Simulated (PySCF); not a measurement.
Input for PySCF: R-B3LYP/6-31G* on SiH4 (SMILES [SiH4]).

```python
from pyscf import gto, scf, dft, mp
from pyscf.data.elements import chemcore

mol = gto.M(
    atom='''
    Si    0.28503007   -0.06825027    0.05125977
    H     1.12559523    1.00353475    0.62741118
    H    -1.14374990    0.22837291    0.29482541
    H     0.63804009   -1.36812702    0.66242898
    H     0.52258807   -0.13895291   -1.41043215
    ''',
    basis='6-31g*',
    cart=True,
    charge=0, spin=0, verbose=3, max_memory=1800)
mf = dft.RKS(mol, xc='b3lyp')
mf.conv_tol = 1e-8
mf.max_cycle = 100
mf.kernel()
if not mf.converged:
    mf = mf.newton().run(mf.mo_coeff, mf.mo_occ)
```

Program output:

```
converged SCF energy = -291.88362401247
```

The calculation finished and met its thresholds.

Cost: roughly 1.1 core-seconds.
